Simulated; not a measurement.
# K₃Sb (P6₃/mmc, No. 194)

Method: G0W0@PBEsol (hard PAW, contour deformation, complete-basis limit).

Run with largest k mesh 6×6×2 (not extrapolated in the mesh).

Cell (measured lattice):

```
CELL_PARAMETERS angstrom
      6.02500     0.00000     0.00000
     -3.01250     5.21780     0.00000
      0.00000     0.00000    10.69300
ATOMIC_POSITIONS crystal
  Sb 0.33333 0.66667 0.25000
  Sb 0.66667 0.33333 0.75000
  K  0.00000 0.00000 0.25000
  K  0.00000 0.00000 0.75000
  K  0.33333 0.66667 0.58300
  K  0.66667 0.33333 0.08300
  K  0.33333 0.66667 0.91700
  K  0.66667 0.33333 0.41700
```

```json
{
 "band_gap": "0.95 eV"
}
```

Note: cell and atoms aren't relaxed at this level; the gap holds a correction of +0.13 eV to the complete basis.

Spin–orbit coupling is not included; with these elements it can move the gap by several tenths of an eV or more.

Computed values are for the static lattice.
